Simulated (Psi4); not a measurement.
C2H2Cl, charge -1, singlet, geometry from GFN2-xTB (a gas-phase anion, which may not be bound at this level). Base run: SVWN/pcseg-1 run with Psi4.

Geometry (Å):
```xyz
5

C     -0.1178     0.9724     0.0040
C      1.2095     1.0678     0.0113
Cl    -0.5970    -0.8590    -0.0072
H      1.9769     0.2812     0.0115
H      1.6222     2.0794     0.0183
```
Charge -1, spin multiplicity 1.
All else is at Psi4's defaults (density fitting).
Base energy -535.95606 Eh.

Each row names what was changed in the base input (with any setting that the change needs).

```
change                         ΔE vs base (kcal/mol)       <S^2>  SCF cycles        outcome
-----------------------------  ---------------------  ----------  ----------  -------------
base                                           0.000       0.000           9      converged
charge = 1; multiplicity = 1                       -           -           -  not converged
charge = -1; multiplicity = 5                  186.3       6.003          12      converged
charge = 0; multiplicity = 4                   164.3       3.755          11      converged
charge = -1; multiplicity = 3                      -           -           -  not converged
charge = -2; multiplicity = 2             (withheld)  (withheld)          19      converged
charge = 0; multiplicity = 2                    63.9       0.757          11      converged
reference = unrestricted                       0.000       0.000           9      converged
```

Q: What belongs in the gaps?

A: 
- charge = -2; multiplicity = 2, ΔE vs base (kcal/mol): 176.4
- charge = -2; multiplicity = 2, <S^2>: 0.751

Open shells are given as the SCF converged; they aren't shown to be the lowest states, and a large step between rows can be another state.

All states are at the same geometry, so the differences are vertical. Another spin state of an ion may lie lower. Anions depend strongly on diffuse functions, and one that lies above the neutral species isn't bound at this level. A row whose <S^2> is well above S(S+1) is a mixture of spin states.
